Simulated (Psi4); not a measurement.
# wB97X-D/cc-pwCVTZ (sweep point 5) run of BF (SMILES [B]F)

Aim: the vertical electron affinity of BF at wB97X-D/cc-pwCVTZ (sweep point 5), from 2 runs. Input form: a Python script.

The calculation is run with Psi4 1.11.

## (1) The structure to begin with

BF: 2 atoms, total charge 0, spin state singlet. SMILES: `[B]F`. The shape is that of a PBE0-D4/def2-TZVP optimisation.

Bond lengths: B1–F2 1.263 Å.

## (2) A single-point energy at wB97X-D/cc-pwCVTZ (sweep point 5)

bf.py

```python
import psi4

psi4.set_memory(1600000000)
psi4.set_num_threads(1)
psi4.set_output_file('psi4.out', False)

mol = psi4.geometry("""
0 1
B      0.00000000     0.00000000    -0.01766894
F      0.00000000     0.00000000     2.36922523
units au
symmetry c1
""")

options = {'basis': 'cc-pwCVTZ', 'reference': 'rks', 'puream': True, 'scf_type': 'pk', 'dft_radial_points': 99, 'dft_spherical_points': 590}
psi4.set_options(options)

result, w = psi4.energy("wb97x-d", return_wfn=True)
print('E =', round(result, 9))
```

The run is started by

```console
$ python bf.py
```

psi4.out:

```text
[...]
  Running in c1 symmetry.
[...]
  Nuclear repulsion =   18.852951490513714
[...]
  Multiplicity = 1
[...]
  Nalpha       = 7
  Nbeta        = 7
[...]
    Number of basis functions: 86
[...]
   @RKS iter   1:  -124.65092158025948   -5.82982e-01   3.47592e-03 ADIIS/DIIS
[...]
   @RKS iter   7:  -124.67521814388492   -3.58907e-08   2.90793e-07 DIIS
[...]
    Orbital Energies [Eh]
    ---------------------
    Doubly Occupied:
       1A    -24.894685     2A     -6.960380     3A     -1.402830
       4A     -0.712731     5A     -0.620163     6A     -0.620163
       7A     -0.365954
[...]
  @RKS Final Energy:  -124.67521814388492
   => Energetics <=
    Nuclear Repulsion Energy =             18.8529514905137141
    One-Electron Energy =                -208.9578195324725982
    Two-Electron Energy =                  75.5708135188491497
    DFT Exchange-Correlation Energy =     -10.1411617020153173
    Empirical Dispersion Energy =          -0.0000019187598547
    VV10 Nonlocal Energy =                  0.0000000000000000
    Total Energy =                       -124.6752181438849192
[...]
 Multipole Moments:
 ------------------------------------------------------------------------------------
     Multipole            Electronic (a.u.)      Nuclear  (a.u.)        Total (a.u.)
 ------------------------------------------------------------------------------------
 L = 1.  Multiply by 2.5417464519 to convert [e a0] to [Debye]
 Dipole X            :         -0.0000000            0.0000000           -0.0000000
 Dipole Y            :         -0.0000000            0.0000000           -0.0000000
 Dipole Z            :          0.0850009            0.3254674            0.4104683
 Magnitude           :                                                    0.4104683
[...]
```

Standard output:

```text
E = -124.675218144
```

Run time: 6.9 s. Hardware: 1 thread of Intel Xeon at 2.70GHz, shared host; peak memory 0.61 GiB.

## (3) The doublet anion

job.py

```python
import psi4

psi4.set_memory('1600 MB')
psi4.set_num_threads(1)
psi4.core.set_output_file('psi4.out', False)

mol = psi4.geometry("""
-1 2
B      0.00000000     0.00000000    -0.01766894
F      0.00000000     0.00000000     2.36922523
units bohr
symmetry c1
""")

options = {'basis': 'cc-pwCVTZ', 'reference': 'uks', 'puream': True, 'scf_type': 'pk', 'dft_radial_points': 99, 'dft_spherical_points': 590, 'maxiter': 100}
psi4.set_options(options)

e_tot = psi4.energy('WB97X-D')
print(f'WB97X-D energy: {e_tot:.10f} Eh')
```

The run is started by

```console
$ python job.py
```

psi4.out:

```text
[...]
  Running in c1 symmetry.
[...]
  Nuclear repulsion =   18.852951490513714
[...]
  Multiplicity = 2
[...]
  Nalpha       = 8
  Nbeta        = 7
[...]
    Number of basis functions: 86
[...]
   @UKS iter   1:  -124.52618647406526   -4.58247e-01   5.01101e-03 DIIS/ADIIS
[...]
   @UKS iter   8:  -124.62050742850353   -5.17767e-07   9.74591e-07 DIIS
[...]
   @S^2 Observed:                7.540445871E-01
[...]
    Orbital Energies [Eh]
    ---------------------
    Alpha Occupied:
       1A    -24.593228     2A     -6.629258     3A     -1.112653
       4A     -0.429870     5A     -0.344046     6A     -0.337151
       7A     -0.095280     8A      0.076440
    Alpha Virtual:
       9A      0.283895    10A      0.367591    11A      0.483922
      12A      0.494291    13A      0.501850    14A      0.692775
      15A      0.713385    16A      0.713969    17A      0.825845
      18A      0.829889    19A      0.832821    20A      1.144123
      21A      1.149059    22A      1.179345    23A      1.450771
      24A      1.534571    25A      1.547486    26A      1.691678
[...]
  @UKS Final Energy:  -124.62050742850353
   => Energetics <=
    Nuclear Repulsion Energy =             18.8529514905137141
    One-Electron Energy =                -213.0165133446147365
    Two-Electron Energy =                  79.8032965200899866
    DFT Exchange-Correlation Energy =     -10.2602401757326387
    Empirical Dispersion Energy =          -0.0000019187598547
    VV10 Nonlocal Energy =                  0.0000000000000000
    Total Energy =                       -124.6205074285035295
[...]
 Multipole Moments:
 ------------------------------------------------------------------------------------
     Multipole            Electronic (a.u.)      Nuclear  (a.u.)        Total (a.u.)
 ------------------------------------------------------------------------------------
 L = 1.  Multiply by 2.5417464519 to convert [e a0] to [Debye]
 Dipole X            :         -0.0000000            0.0000000           -0.0000000
 Dipole Y            :          0.0000000            0.0000000            0.0000000
 Dipole Z            :          1.6432752            0.3254674            1.9687426
 Magnitude           :                                                    1.9687426
[...]
```

The script printed:

```text
WB97X-D energy: -124.6205074285 Eh
```

Run time: 8.7 s. Hardware: 1 thread of Intel Xeon at 2.70GHz, shared host; peak memory 0.61 GiB.

## (4) What came out

Level: wB97X-D/cc-pwCVTZ (sweep point 5).

| quantity | value |
| --- | --- |
| singlet BF: total energy | -124.67522 Eh |
| singlet BF: dipole moment | 1.04 D |
| singlet BF: HOMO energy | -9.96 eV |
| singlet BF: LUMO energy | 0.93 eV |
| singlet BF: HOMO–LUMO gap | 10.89 eV |
| singlet BF: dispersion energy | -0.01 kJ/mol |
| doublet anion: total energy | -124.62051 Eh |
| doublet anion: HOMO energy (highest over α and β) | 2.08 eV |
| doublet anion: LUMO energy (lowest over α and β) | 7.73 eV |
| doublet anion: dispersion energy | -0.01 kJ/mol |
| doublet anion: ⟨S²⟩ | 0.754 |
| vertical electron affinity (to the doublet anion) | -1.489 eV |

What this shows: The anion lies 1.49 eV (144 kJ/mol) above the neutral: the electron isn't bound at this level, and such a value depends on the basis. Without diffuse functions anions come out too high. The HOMO (doublet anion) lies at positive energy, 2.08 eV; only total energies tell whether the electron is bound.
